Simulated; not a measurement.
Write a Python script for the program's Python interface that makes an active-space calculation of AlH3SSi, SMILES [AlH]1[SiH2][S]1. Level of theory: Hartree-Fock, def2-SVP basis, multiplicity 1.

```yaml
atoms:
  - { symbol: Al, position_ang: [-1.2118, -0.6658, -0.3347] }
  - { symbol: Si, position_ang: [0.7725, 0.2666, 0.4120] }
  - { symbol: S, position_ang: [-0.8488, 1.6168, -0.0197] }
  - { symbol: H, position_ang: [-1.5823, -1.7807, -1.3619] }
  - { symbol: H, position_ang: [1.8645, 0.3472, -0.5923] }
  - { symbol: H, position_ang: [1.0481, 0.1518, 1.8505] }
```

Script `alh3ssi.py`:
```python
"""Static correlation in AlH3SSi: natural occupations of an active space."""

import warnings

import dft
from ase import Atoms

warnings.simplefilter("ignore", dft.DeckWarning)

atoms = Atoms(["Al", "Si", "S", "H", "H", "H"], positions=[
    [-1.2118, -0.6658, -0.3347],
    [0.7725, 0.2666, 0.412],
    [-0.8488, 1.6168, -0.0197],
    [-1.5823, -1.7807, -1.3619],
    [1.8645, 0.3472, -0.5923],
    [1.0481, 0.1518, 1.8505],
])
mol = dft.Crystal.molecule_from_ase(atoms)

calculation = (
    mol.calculation()
    .basis(gaussian="def2-SVP")
    .correlation(active_electrons=2, active_orbitals=2)
)
for method in [None]:
    summary = (calculation if method is None else calculation.correlation(method)).run().report
    space = summary["configurations"]
    state = space["states"][0]
    print(method or "casscf", f"total {summary['free_energy_ev'] / 27.211386246:.6f} Ha, active-space state {state['energy']['hartree']:.6f} Ha, mean field {summary['reference_energy_ev'] / 27.211386246:.6f} Ha")
    print("  determinants", state["n_determinants"], " natural occupations", [round(n, 3) for n in space["natural_occupations"]])
print("effectively unpaired electrons, sum of min(n, 2 - n):", round(sum(min(n, 2 - n) for n in space["natural_occupations"]), 3))
```

Running `python alh3ssi.py` prints:
```text
casscf total -929.843212 Ha, active-space state -929.843212 Ha, mean field -929.829402 Ha
  determinants 4  natural occupations [1.98, 0.02]
effectively unpaired electrons, sum of min(n, 2 - n): 0.04
```

Reading the output:
- Total energies depend on the basis set; only differences at equal settings carry meaning.
- The geometry is a force-field or estimated start, not a minimum of this method, and the basis set is short of its limit. The active space starts as a window about the frontier orbitals and is then optimised, not chosen by chemistry.
- Timing: 4.3 s on 1 thread of Arm Neoverse V2, on a shared host, peak memory 0.21 GiB.
